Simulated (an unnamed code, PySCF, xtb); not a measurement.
Homolysis of single bonds, series B CH3-SiH3. Isolated molecules, 0 K electronic values unless said otherwise. Strings in code marks are SMILES. Quantity: homolytic bond dissociation enthalpy at 298 K (no spin–orbit term). Enthalpy corrections at 298 K come from GFN2-xTB frequencies (xtb). Level 1: PBE-D3(BJ)/def2-TZVP // B3LYP-D3(BJ)/def2-TZVP (PySCF). Level 2: frozen-core CCSD(T)/cc-pVTZ // B3LYP-D3(BJ)/def2-TZVP (unnamed code).

```
case                                                                         level 1 (kcal/mol)  level 2 (kcal/mol)
---------------------------------------------------------------------------  ------------------  ------------------
B–Si bond of `CB([SiH3])[SiH3]`, giving `C[B][SiH3]` and `[SiH3]`                          79.1                79.8
Si–B bond of `[SiH3]B([SiH3])[SiH3]`, giving `[SiH3]` and `[SiH3][B][SiH3]`                79.6                79.2
B–Si bond of `CB(C)[SiH3]`, giving `C[B]C` and `[SiH3]`                                    81.2                82.5
C–B bond of `CB([SiH3])[SiH3]`, giving `[CH3]` and `[SiH3][B][SiH3]`                       95.3                93.8
C–B bond of `CB(C)[SiH3]`, giving `C[B][SiH3]` and `[CH3]`                                 97.6            withheld
```

Fit level 2 = a + b·x to the 4 complete rows by least squares, with x = level 1 in kcal/mol. Give a, b and the rms residual, and predict the withheld value.

Means of the 4 rows: x̄ = 83.8, ȳ = 83.825 kcal/mol. Σ(x − x̄)² = 178.74 and Σ(x − x̄)(y − ȳ) = 156.5, so b = 0.876 and a = ȳ − b·x̄ = 10.42 kcal/mol. The rms residual is 0.67 kcal/mol. At x = 97.6 the line gives 95.9 kcal/mol, outside the range of the fitted rows. The run for C–B bond of `CB(C)[SiH3]`, giving `C[B][SiH3]` and `[CH3]` gave 97.4 kcal/mol, so the line is off by 1.5 kcal/mol, more than twice the rms residual.

Codes: unnamed code, PySCF, xtb.
